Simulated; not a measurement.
Basis-set extrapolation for C4H8O2, SMILES `CCC(=O)OC` (PBE0-D4/def2-TZVP geometry, frozen core, the Gaussian-basis code of the program). Multiplicity 1, RHF reference.

|  | def2-TZVPP | def2-QZVPP |
| --- | --- | --- |
| HF | -305.997616 | -306.011761 |
| MP2 correlation | -1.140951 | -1.221493 |
| CCSD(T) correlation | -1.227268 | not run |

Energies in hartree. Use E(X) = E(∞) + A·exp(−7.88·√X) for Hartree–Fock and E(X) = E(∞) + B·X^(−2.97) for correlation, with X = 3 and 4, and add CCSD(T) minus MP2 of the smaller set to the MP2 limit.

Task: What is the CCSD(T) energy at the basis-set limit?

Result: HF limit: -306.011761 + (-0.014145) × 0.13774 = -306.01371. MP2 limit: -1.221493 + (-0.080542) × 0.74074 = -1.28115. Higher-order term: -1.227268 − (-1.140951) = -0.08632. Total: -307.38118 hartree, 98.1 kcal/mol below CCSD(T)/def2-TZVPP.

Wall times of runs on this molecule (14 atoms): PBE0-D4/def2-TZVPP single point, 6.5 s on 2 threads; PBE0-D4/def2-TZVP vibrational analysis, 2.1 min on one NVIDIA H100 GPU, with 2 threads. The processor wasn't recorded. Some GPUs were shared, and the program was a development build.
